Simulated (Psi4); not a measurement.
# [B2H7]−: HF/cc-pVTZ (density fitting, sweep point 3)

Aim: the energy change on altering one bond length of [B2H7]− at HF/cc-pVTZ (density fitting, sweep point 3), from 2 runs. 

The results are computed with Psi4 1.11.

### 1 The structure to begin with

The species is [B2H7]− (9 atoms), meant as a singlet with charge -1. The coordinates come from a GFN2-xTB relaxation.

Bond lengths: B1–H2 1.320 Å, H2–B3 1.317 Å, B1–H4 1.200 Å, B1–H5 1.200 Å, B1–H6 1.200 Å, B3–H7 1.200 Å, B3–H8 1.200 Å, B3–H9 1.200 Å. Some angles: B1–H2–B3 179.7°, H2–B1–H4 106.0°, H2–B1–H5 106.1°, H2–B1–H6 106.1°, H4–B1–H5 112.6°, H4–B1–H6 112.6°, H5–B1–H6 112.7°, H2–B3–H7 106.1°, H2–B3–H8 106.1°, H2–B3–H9 106.2°.

### 2 The energy at HF/cc-pVTZ (density fitting, sweep point 3)

The input, job.in:

```
memory 1600 MB

molecule molecule1 {
  -1 1
  B      0.998980     0.432440    -0.745020
  H     -0.001410     0.003060     0.001110
  B     -0.997930    -0.431900     0.744300
  H      0.693930     1.535020    -1.106020
  H      1.967190     0.430160    -0.036430
  H      1.091060    -0.342710    -1.656210
  H     -1.902880    -0.657850    -0.011110
  H     -1.250220     0.453020     1.515040
  H     -0.598710    -1.421240     1.294350
  symmetry c1
}

set basis cc-pVTZ
set puream true
set scf_type df

result = energy('scf')
```

Run with:

```console
$ psi4 -i job.in -o job.out -n 1
```

job.out:

```text
Psi4 1.11 release

   => Loading Basis Set <=

    Name: CC-PVTZ
    Role: ORBITAL
    Keyword: BASIS

         ---------------------------------------------------------
                                   SCF
                              RHF Reference
                        1 Threads,   1525 MiB Core
         ---------------------------------------------------------

  ==> Geometry <==

    Molecular point group: c1
    Full point group: C1

    Geometry (in Angstrom), charge = -1, multiplicity = 1:

       Center              X                  Y                   Z               Mass
    ------------   -----------------  -----------------  -----------------  -----------------
         B            0.998618444844     0.432254235625    -0.744772660815    11.009305360000
         H           -0.001771555156     0.002874235625     0.001357339185     1.007825032230
         B           -0.998291555156    -0.432085764375     0.744547339185    11.009305360000
         H            0.693568444844     1.534834235625    -1.105772660815     1.007825032230
         H            1.966828444844     0.429974235625    -0.036182660815     1.007825032230
         H            1.090698444844    -0.342895764375    -1.655962660815     1.007825032230
         H           -1.903241555156    -0.658035764375    -0.010862660815     1.007825032230
         H           -1.250581555156     0.452834235625     1.515287339185     1.007825032230
         H           -0.599071555156    -1.421425764375     1.294597339185     1.007825032230

  Running in c1 symmetry.

  Rotational constants: A =      2.09750  B =      0.28678  C =      0.28676 [cm^-1]
  Rotational constants: A =  62881.45191  B =   8597.45326  C =   8596.94655 [MHz]
  Nuclear repulsion =   31.711539736682294

  Charge       = -1
  Multiplicity = 1
  Electrons    = 18
  Nalpha       = 9
  Nbeta        = 9

  ==> Algorithm <==

  SCF Algorithm Type is DF.
  DIIS enabled.
  MOM disabled.
  Fractional occupation disabled.
  Guess Type is SAD.
  Energy threshold   = 1.00e-06
  Density threshold  = 1.00e-06
  Integral threshold = 1.00e-12

  ==> Primary Basis <==

  Basis Set: CC-PVTZ
    Blend: CC-PVTZ
    Number of shells: 62
    Number of basis functions: 158
    Number of Cartesian functions: 175
    Spherical Harmonics?: true
    Max angular momentum: 3

   => Loading Basis Set <=

    Name: (CC-PVTZ AUX)
    Role: JKFIT
    Keyword: DF_BASIS_SCF

  ==> Integral Setup <==

  DFHelper Memory: AOs need 0.074 GiB; user supplied 1.118 GiB.
  SCF_SUBTYPE=INCORE selected. In-core MEM_DF algorithm will be used.
  Using in-core AOs.

  ==> MemDFJK: Density-Fitted J/K Matrices <==

    J tasked:                   Yes
    K tasked:                   Yes
    wK tasked:                   No
    Memory [MiB]:              1144
    Algorithm:                 Core
    Schwarz Cutoff:           1E-12
    Mask sparsity (%):       1.5943
    Fitting Condition:        1E-10

   => Auxiliary Basis Set <=

  Basis Set: (CC-PVTZ AUX)
    Blend: CC-PVTZ-JKFIT
    Number of shells: 120
    Number of basis functions: 368
    Number of Cartesian functions: 437
    Spherical Harmonics?: true
    Max angular momentum: 4

  Minimum eigenvalue in the overlap matrix is 6.8108658385E-04.
  Reciprocal condition number of the overlap matrix is 9.0825439985E-05.
    Using symmetric orthogonalization.

  ==> Pre-Iterations <==

  SCF Guess: Superposition of Atomic Densities via on-the-fly atomic UHF (no occupation information).

   -------------------------
    Irrep   Nso     Nmo
   -------------------------
     A        158     158
   -------------------------
    Total     158     158
   -------------------------

  ==> Iterations <==

                           Total Energy        Delta E     RMS |[F,P]|

   @DF-RHF iter SAD:   -52.38016115014699   -5.23802e+01   0.00000e+00
   @DF-RHF iter   1:   -53.34756436103002   -9.67403e-01   1.87731e-03 ADIIS/DIIS
   @DF-RHF iter   2:   -53.41603328478301   -6.84689e-02   5.35104e-04 ADIIS/DIIS
   @DF-RHF iter   3:   -53.42138584492571   -5.35256e-03   1.29164e-04 ADIIS/DIIS
   @DF-RHF iter   4:   -53.42206750315703   -6.81658e-04   1.54737e-05 DIIS
   @DF-RHF iter   5:   -53.42207808505769   -1.05819e-05   2.73951e-06 DIIS
   @DF-RHF iter   6:   -53.42207838200005   -2.96942e-07   4.53594e-07 DIIS
  Energy and wave function converged.

  ==> Post-Iterations <==

    Orbital Energies [Eh]
    ---------------------

    Doubly Occupied:

       1A     -7.367893     2A     -7.367466     3A     -0.563832
       4A     -0.474130     5A     -0.272520     6A     -0.272460
       7A     -0.272325     8A     -0.252711     9A     -0.252639

    Virtual:

      10A      0.307242    11A      0.333680    12A      0.374725
      13A      0.381439    14A      0.381513    15A      0.401629
      16A      0.401791    17A      0.413977    18A      0.458132
      19A      0.458152    20A      0.475557    21A      0.475574
      22A      0.497709    23A      0.626658    24A      0.657188
      25A      0.657214    26A      0.715924    27A      0.754336
      28A      0.754372    29A      0.768461    30A      0.768574
      31A      0.778563    32A      0.888339    33A      0.889825
      34A      0.889939    35A      0.893655    36A      0.968630
      37A      1.008481    38A      1.008537    39A      1.022100
      40A      1.152708    41A      1.152823    42A      1.176936
      43A      1.193428    44A      1.195249    45A      1.284333
      46A      1.284638    47A      1.298034    48A      1.298732
      49A      1.329507    50A      1.394049    51A      1.394101
      52A      1.539559    53A      1.609850    54A      1.609973
      55A      1.691745    56A      1.692113    57A      1.746563
      58A      1.746997    59A      1.757720    60A      1.757978
      61A      1.832601    62A      1.866664    63A      1.953641
      64A      1.953830    65A      1.971334    66A      1.971591
      67A      2.033111    68A      2.136901    69A      2.224486
      70A      2.225654    71A      2.283434    72A      2.317211
      73A      2.317320    74A      2.394215    75A      2.394343
      76A      2.455641    77A      2.466598    78A      2.467063
      79A      2.504406    80A      2.504544    81A      2.515388
      82A      2.516162    83A      2.566934    84A      2.581272
      85A      2.778481    86A      2.842173    87A      2.842413
      88A      3.032326    89A      3.032568    90A      3.091462
      91A      3.091623    92A      3.271629    93A      3.380273
      94A      3.383888    95A      3.384276    96A      3.455421
      97A      3.464379    98A      3.464608    99A      3.591851
     100A      3.694246   101A      3.751501   102A      3.752108
     103A      3.795421   104A      3.795527   105A      3.843099
     106A      3.843308   107A      3.921045   108A      3.921984
     109A      4.251384   110A      4.257260   111A      4.258710
     112A      4.268791   113A      4.316325   114A      4.318319
     115A      4.436785   116A      4.438317   117A      4.483245
     118A      4.483586   119A      4.491313   120A      4.535707
     121A      4.536102   122A      4.540939   123A      4.541504
     124A      4.545264   125A      4.628126   126A      4.628234
     127A      4.715185   128A      4.728594   129A      4.728854
     130A      4.760217   131A      4.782048   132A      4.782321
     133A      4.886132   134A      4.890472   135A      4.890868
     136A      5.009132   137A      5.010229   138A      5.092558
     139A      5.094180   140A      5.173939   141A      5.192898
     142A      5.231642   143A      5.370338   144A      5.370713
     145A      5.385267   146A      5.398939   147A      5.399050
     148A      5.428551   149A      5.429068   150A      5.527324
     151A      5.548789   152A      5.549363   153A      5.755402
     154A      5.755704   155A      5.888691   156A      6.031737
     157A     12.678897   158A     13.381775

    Final Occupation by Irrep:
              A
    DOCC [     9 ]
    NA   [     9 ]
    NB   [     9 ]

  @DF-RHF Final Energy:   -53.42207838200005

   => Energetics <=

    Nuclear Repulsion Energy =             31.7115397366822940
    One-Electron Energy =                -136.0752741835990207
    Two-Electron Energy =                  50.9416560649166712
    Total Energy =                        -53.4220783820000520

Computation Completed

Properties will be evaluated at   0.000000,   0.000000,   0.000000 [a0]

Properties computed using the SCF density matrix

 Multipole Moments:

 ------------------------------------------------------------------------------------
     Multipole            Electronic (a.u.)      Nuclear  (a.u.)        Total (a.u.)
 ------------------------------------------------------------------------------------

 L = 1.  Multiply by 2.5417464519 to convert [e a0] to [Debye]
 Dipole X            :          0.0092097           -0.0036593            0.0055503
 Dipole Y            :          0.0050459           -0.0018859            0.0031599
 Dipole Z            :         -0.0066718            0.0025223           -0.0041495
 Magnitude           :                                                    0.0076164

 ------------------------------------------------------------------------------------

	total time  =          1 seconds =       0.02 minutes

    Psi4 run time: 0:00:00.91
```

It took 1.6 s on 1 thread of Intel Xeon 6975P-C (Granite Rapids), shared host; peak memory 0.27 GiB.

### 3 The distorted shape

The input, input.dat:

```
memory 1600 MB

molecule {
  -1 1
  B      1.451459     0.545416    -0.367312
  H      0.451069     0.116036     0.378818
  B     -0.545451    -0.318924     1.122008
  H      1.146409     1.647996    -0.728312
  H      2.419669     0.543136     0.341278
  H      1.543539    -0.229734    -1.278502
  H     -1.902880    -0.657850    -0.011110
  H     -0.797741     0.565996     1.892748
  H     -0.146231    -1.308264     1.672058
  units angstrom
  symmetry c1
}

set {
  basis cc-pVTZ
  puream true
  scf_type df
}

energy_value, wavefunction = energy('scf', return_wfn=True)
print_variables()
```

Run with:

```console
$ psi4 -n 1 input.dat output.dat
```

output.dat:

```text
Psi4 1.11 release

   => Loading Basis Set <=

    Name: CC-PVTZ
    Role: ORBITAL
    Keyword: BASIS

         ---------------------------------------------------------
                                   SCF
                              RHF Reference
                        1 Threads,   1525 MiB Core
         ---------------------------------------------------------

  ==> Geometry <==

    Molecular point group: c1
    Full point group: C1

    Geometry (in Angstrom), charge = -1, multiplicity = 1:

       Center              X                  Y                   Z               Mass
    ------------   -----------------  -----------------  -----------------  -----------------
         B            1.014303568813     0.436170533543    -0.731679463553    11.009305360000
         H            0.013913568813     0.006790533543     0.014450536447     1.007825032230
         B           -0.982606431187    -0.428169466457     0.757640536447    11.009305360000
         H            0.709253568813     1.538750533543    -1.092679463553     1.007825032230
         H            1.982513568813     0.433890533543    -0.023089463553     1.007825032230
         H            1.106383568813    -0.338979466457    -1.642869463553     1.007825032230
         H           -2.340035431187    -0.767095466457    -0.375477463553     1.007825032230
         H           -1.234896431187     0.456750533543     1.528380536447     1.007825032230
         H           -0.583386431187    -1.417509466457     1.307690536447     1.007825032230

  Running in c1 symmetry.

  Rotational constants: A =      1.74335  B =      0.28383  C =      0.27622 [cm^-1]
  Rotational constants: A =  52264.45911  B =   8508.86597  C =   8280.83744 [MHz]
  Nuclear repulsion =   30.686034910292520

  Charge       = -1
  Multiplicity = 1
  Electrons    = 18
  Nalpha       = 9
  Nbeta        = 9

  ==> Algorithm <==

  SCF Algorithm Type is DF.
  DIIS enabled.
  MOM disabled.
  Fractional occupation disabled.
  Guess Type is SAD.
  Energy threshold   = 1.00e-06
  Density threshold  = 1.00e-06
  Integral threshold = 1.00e-12

  ==> Primary Basis <==

  Basis Set: CC-PVTZ
    Blend: CC-PVTZ
    Number of shells: 62
    Number of basis functions: 158
    Number of Cartesian functions: 175
    Spherical Harmonics?: true
    Max angular momentum: 3

   => Loading Basis Set <=

    Name: (CC-PVTZ AUX)
    Role: JKFIT
    Keyword: DF_BASIS_SCF

  ==> Integral Setup <==

  DFHelper Memory: AOs need 0.073 GiB; user supplied 1.118 GiB.
  SCF_SUBTYPE=INCORE selected. In-core MEM_DF algorithm will be used.
  Using in-core AOs.

  ==> MemDFJK: Density-Fitted J/K Matrices <==

    J tasked:                   Yes
    K tasked:                   Yes
    wK tasked:                   No
    Memory [MiB]:              1144
    Algorithm:                 Core
    Schwarz Cutoff:           1E-12
    Mask sparsity (%):       2.1551
    Fitting Condition:        1E-10

   => Auxiliary Basis Set <=

  Basis Set: (CC-PVTZ AUX)
    Blend: CC-PVTZ-JKFIT
    Number of shells: 120
    Number of basis functions: 368
    Number of Cartesian functions: 437
    Spherical Harmonics?: true
    Max angular momentum: 4

  Minimum eigenvalue in the overlap matrix is 7.5030717647E-04.
  Reciprocal condition number of the overlap matrix is 1.0308575481E-04.
    Using symmetric orthogonalization.

  ==> Pre-Iterations <==

  SCF Guess: Superposition of Atomic Densities via on-the-fly atomic UHF (no occupation information).

   -------------------------
    Irrep   Nso     Nmo
   -------------------------
     A        158     158
   -------------------------
    Total     158     158
   -------------------------

  ==> Iterations <==

                           Total Energy        Delta E     RMS |[F,P]|

   @DF-RHF iter SAD:   -52.21941421746028   -5.22194e+01   0.00000e+00
   @DF-RHF iter   1:   -53.28617643153736   -1.06676e+00   1.80246e-03 DIIS/ADIIS
   @DF-RHF iter   2:   -53.35828977645809   -7.21133e-02   5.86400e-04 DIIS/ADIIS
   @DF-RHF iter   3:   -53.36508763609852   -6.79786e-03   1.49144e-04 DIIS/ADIIS
   @DF-RHF iter   4:   -53.36612031444290   -1.03268e-03   2.24178e-05 DIIS
   @DF-RHF iter   5:   -53.36614613922416   -2.58248e-05   6.56234e-06 DIIS
   @DF-RHF iter   6:   -53.36614840080259   -2.26158e-06   1.93689e-06 DIIS
   @DF-RHF iter   7:   -53.36614858007365   -1.79271e-07   5.17159e-07 DIIS
  Energy and wave function converged.

  ==> Post-Iterations <==

    Orbital Energies [Eh]
    ---------------------

    Doubly Occupied:

       1A     -7.439453     2A     -7.382169     3A     -0.573827
       4A     -0.476659     5A     -0.295597     6A     -0.293881
       7A     -0.275533     8A     -0.269564     9A     -0.186142

    Virtual:

      10A      0.293185    11A      0.316377    12A      0.343793
      13A      0.372875    14A      0.376812    15A      0.386249
      16A      0.396236    17A      0.406188    18A      0.444447
      19A      0.449708    20A      0.465480    21A      0.470254
      22A      0.497957    23A      0.616222    24A      0.640691
      25A      0.644222    26A      0.665994    27A      0.709098
      28A      0.746164    29A      0.750466    30A      0.760727
      31A      0.769737    32A      0.831920    33A      0.871276
      34A      0.878192    35A      0.882045    36A      0.929506
      37A      0.989525    38A      0.999319    39A      1.011476
      40A      1.088401    41A      1.108125    42A      1.146280
      43A      1.160908    44A      1.178958    45A      1.184594
      46A      1.259510    47A      1.273335    48A      1.293946
      49A      1.297935    50A      1.368201    51A      1.408410
      52A      1.444700    53A      1.488984    54A      1.522973
      55A      1.615811    56A      1.621271    57A      1.687763
      58A      1.706300    59A      1.731399    60A      1.753988
      61A      1.795199    62A      1.846010    63A      1.922275
      64A      1.939533    65A      1.947470    66A      1.974206
      67A      2.055024    68A      2.114018    69A      2.177233
      70A      2.217088    71A      2.283585    72A      2.291747
      73A      2.304989    74A      2.328556    75A      2.356764
      76A      2.395218    77A      2.435062    78A      2.439345
      79A      2.472818    80A      2.481471    81A      2.488837
      82A      2.494461    83A      2.527104    84A      2.563365
      85A      2.603108    86A      2.752248    87A      2.823686
      88A      2.872825    89A      3.017797    90A      3.055258
      91A      3.073009    92A      3.124120    93A      3.237348
      94A      3.343126    95A      3.344728    96A      3.387298
      97A      3.437163    98A      3.445743    99A      3.524761
     100A      3.644576   101A      3.729967   102A      3.740557
     103A      3.757761   104A      3.768492   105A      3.786090
     106A      3.794370   107A      3.865042   108A      3.877296
     109A      3.962535   110A      3.993602   111A      4.104207
     112A      4.156824   113A      4.174674   114A      4.235511
     115A      4.266005   116A      4.274770   117A      4.287306
     118A      4.311414   119A      4.360843   120A      4.426625
     121A      4.432183   122A      4.486916   123A      4.499324
     124A      4.502219   125A      4.516379   126A      4.525138
     127A      4.566395   128A      4.583500   129A      4.647412
     130A      4.675506   131A      4.691347   132A      4.722765
     133A      4.760789   134A      4.770001   135A      4.790944
     136A      4.866922   137A      4.916137   138A      4.936486
     139A      4.976963   140A      5.006434   141A      5.041002
     142A      5.059120   143A      5.196022   144A      5.208689
     145A      5.215179   146A      5.334558   147A      5.356852
     148A      5.367861   149A      5.396789   150A      5.410710
     151A      5.448358   152A      5.467954   153A      5.627662
     154A      5.708547   155A      5.827070   156A      5.922813
     157A     10.846513   158A     13.049288

    Final Occupation by Irrep:
              A
    DOCC [     9 ]
    NA   [     9 ]
    NB   [     9 ]

  @DF-RHF Final Energy:   -53.36614858007365

   => Energetics <=

    Nuclear Repulsion Energy =             30.6860349102925198
    One-Electron Energy =                -133.7187971886036166
    Two-Electron Energy =                  49.6666136982374482
    Total Energy =                        -53.3661485800736486

Computation Completed

Properties will be evaluated at   0.000000,   0.000000,   0.000000 [a0]

Properties computed using the SCF density matrix

 Multipole Moments:

 ------------------------------------------------------------------------------------
     Multipole            Electronic (a.u.)      Nuclear  (a.u.)        Total (a.u.)
 ------------------------------------------------------------------------------------

 L = 1.  Multiply by 2.5417464519 to convert [e a0] to [Debye]
 Dipole X            :          1.0800704           -0.3548307            0.7252397
 Dipole Y            :          0.2934178           -0.0895672            0.2038506
 Dipole Z            :          0.6975746           -0.2906189            0.4069557
 Magnitude           :                                                    0.8562363

 ------------------------------------------------------------------------------------

	total time  =          0 seconds =       0.00 minutes

  Variable Map:
  ----------------------------------------------------------------------------
  "CURRENT ENERGY"           =>     -53.366148580074
  "CURRENT REFERENCE ENERGY" =>     -53.366148580074
  "DD SOLVATION ENERGY"      =>       0.000000000000
  "HF KINETIC ENERGY"        =>      53.152445675700
  "HF POTENTIAL ENERGY"      =>    -106.518594255773
  "HF TOTAL ENERGY"          =>     -53.366148580074
  "HF VIRIAL RATIO"          =>       2.004020565783
  "NUCLEAR REPULSION ENERGY" =>      30.686034910293
  "ONE-ELECTRON ENERGY"      =>    -133.718797188604
  "PCM POLARIZATION ENERGY"  =>       0.000000000000
  "PE ENERGY"                =>       0.000000000000
  "SCF ITERATION ENERGY"     =>     -53.366148580074
  "SCF ITERATIONS"           =>       7.000000000000
  "SCF TOTAL ENERGY"         =>     -53.366148580074
  "TWO-ELECTRON ENERGY"      =>      49.666613698237

  Array Variable Map:
  ----------------------------------------------------------------------------
  "CURRENT DIPOLE"           =>       0.725239667495 ... 0.406955730373 1 by 3
  "SCF DIPOLE"               =>       0.725239667495 ... 0.406955730373 1 by 3
  "SCF TOTAL ENERGIES"       =>     -52.219414217460 ... -53.366148580074 1 by 8

    Psi4 run time: 0:00:00.89
```

Wall time 1.6 s (1 thread of Intel Xeon 6975P-C (Granite Rapids), shared host); peak memory 0.27 GiB.

### 4 Results

Level: HF/cc-pVTZ (density fitting, sweep point 3).

```
                                                              quantity         value
                                             first shape: total energy  -53.42208 Eh
                                              first shape: HOMO energy      -6.87 eV
                                              first shape: LUMO energy       8.36 eV
    first shape: HOMO–LUMO gap (to an unbound level, set by the basis)      15.24 eV
                                         distorted shape: total energy  -53.36615 Eh
                                          distorted shape: HOMO energy      -5.07 eV
                                          distorted shape: LUMO energy       7.98 eV
distorted shape: HOMO–LUMO gap (to an unbound level, set by the basis)      13.04 eV
     energy change with the B3–H7 bond stretched from 1.200 to 1.800 Å      1.522 eV
```

**Reading.** With the B3–H7 bond stretched from 1.200 to 1.800 Å the energy rises by 1.52 eV (35 kcal/mol). The first shape isn't relaxed at this level, so the change isn't measured from a minimum.
